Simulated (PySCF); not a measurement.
Isomers of C3H7N, one GFN2-xTB conformer each. Single-point energies are computed at PBE0/pcSseg-1 (PySCF, gas phase, no added dispersion term), electronic only.

| SMILES | GFN2-xTB relative energy (kJ/mol) |
| --- | --- |
| C[C@@H]1CN1 | 26.2 |
| CC(C)=N | 0.0 |
| NC1CC1 | 43.4 |
| C1CNC1 | 24.0 |

Conformers: `[NH2:1][CH:2]1[CH2:3][CH2:4]1` with H–N1–C2–C3 35° and 155°.

What does PBE0/pcSseg-1 give for the same structures?

| SMILES | PBE0/pcSseg-1 E (Eh) | PBE0/pcSseg-1 (kJ/mol) | GFN2-xTB (kJ/mol) | point group |
| --- | --- | --- | --- | --- |
| CC(C)=N | -173.03982 | 0.0 | 0.0 | Cs |
| NC1CC1 | -173.01274 | 71.1 | 43.4 | – |
| C[C@@H]1CN1 | -173.00981 | 78.8 | 26.2 | C1 |
| C1CNC1 | -173.00760 | 84.6 | 24.0 | Cs |

Both levels put the same isomer lowest; measured from each level's own lowest isomer, the values differ by up to 60.6 kJ/mol (C1CNC1: 24.0 against 84.6). As drawn, the lowest has a C=N bond, which the highest lacks; the highest has a four-membered ring, which the lowest lacks. Neighbours about 10 kJ/mol apart or less (NC1CC1 and C[C@@H]1CN1; C[C@@H]1CN1 and C1CNC1) can change places with a better method, another conformer or zero-point energy.

Which frontier levels, dipoles and rotational constants go with these structures?

| SMILES | HOMO (eV, PBE0/pcSseg-1) | LUMO (eV) | dipole (D) | A, B, C (MHz) |
| --- | --- | --- | --- | --- |
| CC(C)=N | -7.16 | 0.40 | 2.33 | 9821, 8625, 4869 |
| NC1CC1 | -6.33 | 1.62 | 1.21 | 16483, 6624, 5813 |
| C[C@@H]1CN1 | -6.81 | 1.58 | 1.79 | 17156, 6577, 5856 |
| C1CNC1 | -6.24 | 1.43 | 1.34 | 11639, 11594, 6653 |

Time and hardware: 4 timed runs behind this (PBE0/pcSseg-1 NMR shielding; inputs of 11 atoms) took 5.8 to 13 s of wall time each, on one thread (processor not recorded).
